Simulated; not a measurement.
BiOI (P4/nmm, No. 129)

Computed with LDA (plane waves, PAW).

Numerical settings: plane-wave cutoff 520 eV, 8×8×4 k mesh (along the axes of the cell as run), Fermi–Dirac smearing 0.01 eV, scalar-relativistic PAW data made under PBE.

Cell: measured lattice: a = 3.9940 Å, b = 3.9940 Å, c = 9.1549 Å, α = 90.00°, β = 90.00°, γ = 90.00°.

* **band gap**: 1.42 eV
* **smallest direct gap on the k points sampled**: 1.71 eV
* **Γ–Γ gap**: 2.01 eV

Note: cell and atoms aren't relaxed at this level (largest force component 0.21 eV/Å, pressure -2.7 GPa).

Spin–orbit coupling is not included; with these elements it can move the gap by several tenths of an eV or more.

The computed numbers hold no vibrational or temperature effects.

Cost on a shared machine: about 100 core-seconds (a rough figure).
